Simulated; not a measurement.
Job for the program: R-PBE/def2-TZVPPD on CH4 (SMILES C) with ghost functions, monomers drawn apart or pushed together. Files ending in .json are basis or fitting sets from the Basis Set Exchange.

Input:
```yaml
crystal:
  periodic: [false, false, false]
  atoms:
    - {symbol: C, position_ang: [0.34071590, 0.09789452, 7.35644551]}
    - {symbol: H, position_ang: [0.72073158, -0.49116588, 6.52316241]}
    - {symbol: H, position_ang: [0.71971825, -0.31021247, 8.29231733]}
    - {symbol: H, position_ang: [0.67000473, 1.13116577, 7.25358938]}
    - {symbol: H, position_ang: [-0.74802155, 0.06124512, 7.36056847]}
basis:
  gaussian:
    orbitals: def2-TZVPPD.json
    ghost_atoms:
      - {symbol: Ge, position_ang: [-0.96600186, 1.13646228, 0.75836400]}
      - {symbol: I, position_ang: [0.21707571, -0.99698389, 0.05100314]}
      - {symbol: H, position_ang: [0.06753316, 2.02844844, 1.45395229]}
      - {symbol: H, position_ang: [-1.50920238, 1.79794611, -0.51394375]}
      - {symbol: H, position_ang: [-2.09978816, 0.74160661, 1.71023897]}
hamiltonian:
  xc: {name: PBE}
scf: {lower_state_search: off}
```

The head of its log:

```
WARN dft: RAYON_NUM_THREADS=1 ignored (pool sized by the plan → 1); use --threads N
Functional definition: PBE
these checks for a lower state are left out or cut short: stability, starts, cluster_reference, orbital_swaps, neighbouring_geometries, increment
integrals: 0.18 GiB planned
1272 factors; their error is unknown
mean field: 1.12 GiB planned
mean field evaluation 1: about -1093.6207 eV, gradient 5.8e1 eV
mean field evaluation 2: about -1085.4036 eV, gradient 7.3e1 eV
```

**Question.** Give the final energy of this run.

**Answer.** -40.4643 hartree.
